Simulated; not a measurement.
SrCl₂ (fluorite, space group No. 225), the unnamed program at the PBE level (PAW), all energies at zero smearing, with the estimated change up to a 700 eV cutoff added, with one set of potentials and settings (totals compare only within such a set). Cell of 3 atoms (1 Sr, 2 Cl): -5710.732 eV.

```csv
element,reference phase,E (eV/atom)
Sr,"C2/m, 3 atoms in the cell",-3544.2201
Cl,"Cmce, 4 atoms in the cell",-1079.4982
```

Formation energy per atom, worked out: (-5710.732 − 1×(-3544.2201) − 2×(-1079.4982))/3 = -2.505 eV/atom (-242 kJ per mol of atoms), at 0 K, without zero-point energy or fitted corrections.

Measured, for comparison: ΔH_f (eV/atom) -2.86 [room temperature; 298 K; as given in McBride, Gordon, Reno, NASA TM-4513 (1993)] against -2.51. The calculation is for a static lattice.

Space group Fm-3m (fluorite). Symmetry was held in the PBE relaxation. The references are the lowest solids computed at this level, not always the standard phases (solids in place of the gases).

Potentials: the later of the program's two PAW sets.
